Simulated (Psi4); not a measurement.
**C3H5Cl (SMILES C=C(C)Cl): MP3/def2-SVP**

What is the vertical singlet–triplet gap of C3H5Cl at MP3/def2-SVP? 

The calculation is run with Psi4 1.11.

### 1 The molecule

C3H5Cl: 9 atoms, total charge 0, spin state singlet. As SMILES, `C=C(C)Cl`. The coordinates come from a PBE0-D4/def2-TZVP relaxation.

Bond lengths: C1–C2 1.323 Å, C2–C3 1.486 Å, C2–Cl4 1.739 Å, C1–H5 1.081 Å, C1–H6 1.083 Å, C3–H7 1.093 Å, C3–H8 1.093 Å, C3–H9 1.091 Å. Some angles: C1–C2–C3 126.4°, C1–C2–Cl4 119.8°, C3–C2–Cl4 113.8°, C2–C1–H5 122.1°, C2–C1–H6 119.5°, C2–C3–H7 110.6°, C2–C3–H8 110.6°, C2–C3–H9 110.3°, H5–C1–H6 118.4°, H7–C3–H8 107.3°.

### 2 A single-point energy at MP3/def2-SVP

c3h5cl.dat

```
memory 2200 MB

molecule m {
  0 1
  C
  C 1 1.323328
  C 2 1.486309 1 126.4032
  Cl 2 1.739369 1 119.83925 3 -179.99034
  H 1 1.081372 2 122.06635 3 179.99516
  H 1 1.083406 5 118.39229 2 -179.9988
  H 3 1.092879 2 110.61589 1 120.75233
  H 3 1.092896 7 107.28026 2 -120.71536
  H 3 1.090684 7 108.98237 8 -117.85163
  symmetry c1
}

set puream true
set e_convergence 1e-09
set d_convergence 1e-08
set scf_type pk
set num_frozen_docc 8
set mp_type conv

e, wfn = energy('mp3/def2-SVP', return_wfn=True)
```

On the command line:

```bash
$ psi4 -n 1 c3h5cl.dat c3h5cl.out
```

c3h5cl.out:

```text
[...]
  Running in c1 symmetry.
[...]
  Nuclear repulsion =  149.772401388844145
[...]
  Multiplicity = 1
[...]
  Nalpha       = 20
  Nbeta        = 20
[...]
    Number of basis functions: 85
[...]
   @RHF iter   1:  -575.66619558302466   -4.06891e-01   4.41104e-03 ADIIS/DIIS
[...]
   @RHF iter  12:  -575.76198030969192   -6.59384e-12   5.90558e-09 DIIS
[...]
    Orbital Energies [Eh]
    ---------------------
    Doubly Occupied:
       1A   -104.786785     2A    -11.300509     3A    -11.245022
       4A    -11.240417     5A    -10.550792     6A     -8.025831
       7A     -8.022319     8A     -8.022313     9A     -1.159753
      10A     -1.021681    11A     -0.950926    12A     -0.735574
      13A     -0.644568    14A     -0.625939    15A     -0.596236
      16A     -0.547355    17A     -0.513349    18A     -0.485519
      19A     -0.444165    20A     -0.360077
[...]
  @RHF Final Energy:  -575.76198030969192
   => Energetics <=
    Nuclear Repulsion Energy =            149.7724013888441448
    One-Electron Energy =               -1088.5105039623601897
    Two-Electron Energy =                 362.9761222638240952
    Total Energy =                       -575.7619803096919213
[...]
 Multipole Moments:
 ------------------------------------------------------------------------------------
     Multipole            Electronic (a.u.)      Nuclear  (a.u.)        Total (a.u.)
 ------------------------------------------------------------------------------------
 L = 1.  Multiply by 2.5417464519 to convert [e a0] to [Debye]
 Dipole X            :         -0.0005046            0.0004809           -0.0000236
 Dipole Y            :          6.6547203           -7.3046439           -0.6499236
 Dipole Z            :          2.1880033           -2.3965764           -0.2085731
 Magnitude           :                                                    0.6825712
[...]
	SCS-MP2 Total Energy (a.u.)        :  -576.30337711859045
	SOS-MP2 Total Energy (a.u.)        :  -576.30074173451953
[...]
	SOS-PI-MP2 Total Energy (a.u.)     :  -576.34218492104469
[...]
	MP2 Total Energy (a.u.)            :  -576.30864788673239
[...]
	SCS-MP3 Total Energy (a.u.)        :  -576.31328953174045
[...]
	MP3 Total Energy (a.u.)            :  -576.34829753933241
[...]
```

Wall time 5.4 s (1 thread of Intel Xeon 6975P-C (Granite Rapids), shared host); peak memory 0.5 GiB.

### 3 The triplet at the same level

c3h5cl.xyz

```xyz
9
C3H5Cl
C     -0.231310     1.302260    -0.474160
C     -0.190530    -0.019610    -0.427330
C      0.323140    -0.847030     0.695450
Cl    -0.777200    -0.951810    -1.773520
H     -0.621600     1.834610    -1.330690
H      0.135450     1.878140     0.367040
H     -0.459760    -1.507750     1.076110
H      1.148070    -1.480680     0.360190
H      0.673750    -0.208140     1.506920
```

run.py

```python
import numpy as np
from ase.calculators.psi4 import Psi4
from ase.io import read

mol = read('c3h5cl.xyz')
calc = Psi4(atoms=mol, method='mp3', basis='def2-SVP', memory='2200MB', num_threads=1, charge=0, multiplicity=3, label='calc', reference='uhf')
calc.psi4.set_options({'puream': True, 'e_convergence': 1e-09, 'd_convergence': 1e-08, 'scf_type': 'pk', 'num_frozen_docc': 8, 'maxiter': 100, 'mp_type': 'conv'})
mol.calc = calc

print(f'energy: {mol.get_potential_energy():.6f} eV')
```

On the command line:

```bash
$ python run.py
```

calc.dat:

```text
[...]
  Running in c1 symmetry.
[...]
  Nuclear repulsion =  149.772381424033114
[...]
  Multiplicity = 3
[...]
  Nalpha       = 21
  Nbeta        = 19
[...]
    Number of basis functions: 85
[...]
   @UHF iter   1:  -575.48060885635255   -2.21306e-01   4.84302e-03 ADIIS/DIIS
[...]
   @UHF iter  15:  -575.63504886218152   -6.36646e-12   7.39687e-09 DIIS
[...]
   @S^2 Observed:                2.024627255E+00
[...]
    Orbital Energies [Eh]
    ---------------------
    Alpha Occupied:
       1A   -104.788242     2A    -11.277113     3A    -11.242031
       4A    -11.238650     5A    -10.551451     6A     -8.025172
       7A     -8.024711     8A     -8.022985     9A     -1.181861
      10A     -1.043061    11A     -0.964355    12A     -0.762961
      13A     -0.654104    14A     -0.639809    15A     -0.630111
      16A     -0.549678    17A     -0.526399    18A     -0.512112
      19A     -0.450662    20A     -0.444114    21A     -0.240417
    Alpha Virtual:
      22A      0.183348    23A      0.205677    24A      0.224356
      25A      0.264412    26A      0.272922    27A      0.284878
[...]
  @UHF Final Energy:  -575.63504886218152
   => Energetics <=
    Nuclear Repulsion Energy =            149.7723814240331137
    One-Electron Energy =               -1088.3946302922818177
    Two-Electron Energy =                 362.9872000060671553
    Total Energy =                       -575.6350488621815202
  UHF NO Occupations:
  HONO-2 :   19  A 1.9952080
  HONO-1 :   20  A 1.0000000
  HONO-0 :   21  A 1.0000000
  LUNO+0 :   22  A 0.0047920
  LUNO+1 :   23  A 0.0032770
[...]
 Multipole Moments:
 ------------------------------------------------------------------------------------
     Multipole            Electronic (a.u.)      Nuclear  (a.u.)        Total (a.u.)
 ------------------------------------------------------------------------------------
 L = 1.  Multiply by 2.5417464519 to convert [e a0] to [Debye]
 Dipole X            :         -2.6583689            2.8962868            0.2379179
 Dipole Y            :         -2.4288772            2.7217043            0.2928271
 Dipole Z            :         -6.0377830            6.5806737            0.5428907
 Magnitude           :                                                    0.6611225
[...]
	SCS-MP2 Total Energy (a.u.)        :  -576.13157553489248
	SOS-MP2 Total Energy (a.u.)        :  -576.12866313891425
[...]
	SOS-PI-MP2 Total Energy (a.u.)     :  -576.16663346789369
[...]
	MP2 Total Energy (a.u.)            :  -576.13740032684882
[...]
	SCS-MP3 Total Energy (a.u.)        :  -576.14321784225467
[...]
	MP3 Total Energy (a.u.)            :  -576.18396955629771
[...]
```

On the terminal:

```text
energy: -15678.764417 eV
```

It took 9.3 s on 1 thread of Intel Xeon 6975P-C (Granite Rapids), shared host; peak memory 0.55 GiB.

### 4 Outcome

At MP3/def2-SVP, 8 core orbitals frozen:

```
                                                           quantity          value
                                              singlet: total energy  -576.34830 Eh
                       singlet: HOMO energy (Hartree–Fock orbitals)       -9.80 eV
                       singlet: LUMO energy (Hartree–Fock orbitals)        4.27 eV
                     singlet: HOMO–LUMO gap (Hartree–Fock orbitals)       14.07 eV
               singlet: correlation energy (8 core orbitals frozen)     -586.3 mEh
                                              triplet: total energy  -576.18397 Eh
triplet: HOMO energy (Hartree–Fock orbitals) (highest over α and β)       -6.54 eV
 triplet: LUMO energy (Hartree–Fock orbitals) (lowest over α and β)        1.01 eV
               triplet: correlation energy (8 core orbitals frozen)     -548.9 mEh
                         triplet: ⟨S²⟩ of the reference determinant          2.025
                   vertical energy of the triplet above the singlet       4.472 eV
```

In words: At this shape the triplet lies 4.47 eV (431 kJ/mol) above the singlet.
